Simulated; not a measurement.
Coupled-cluster diagnostics for the cluster C₆.

Geometry of the singlet (PBE0-D4/def2-SVP):

| atom | x (Å) | y (Å) | z (Å) |
| --- | --- | --- | --- |
| C1 | -0.128 | 0.610 | 0.149 |
| C2 | 0.377 | -1.845 | -0.453 |
| C3 | 0.638 | -3.086 | -0.758 |
| C4 | -0.629 | 3.088 | 0.759 |
| C5 | 0.122 | -0.611 | -0.150 |
| C6 | -0.380 | 1.845 | 0.452 |

Correlated methods freeze 6 core orbitals. Another isomer (singlet) lies 1.06 eV lower at PBE0-D4/def2-TZVP; other spin states weren't run for this one.

(1) Estimate the CCSD(T) correlation energy, the shares of MP2 and (T), T1 and the reference's ⟨S²⟩ for: charge 0, singlet, own geometry in def2-TZVPP; and the rough time on 2 threads of Arm Neoverse V1 on a shared host.

## Answers

(1) 
| state | basis | correlation (eV) | MP2 share (%) | (T) share (%) | T1 | ⟨S²⟩ (pure) | wall time | remarks |
| --- | --- | --- | --- | --- | --- | --- | --- | --- |
| charge 0, singlet, own geometry | def2-TZVPP | -24.762 | 91.0 | 6.9 | 0.024 | 0.00 (0.00) | 2.3 min | large T1, restricted SCF unstable |
Customary marks for T1 are 0.02 (closed shells), 0.045 (open shells) and about 0.05 (3d metals). T1 exceeds 0.02 in 1 of 1 rows and 0.045 in 0; the higher it lies, the less the single-reference result can be trusted.
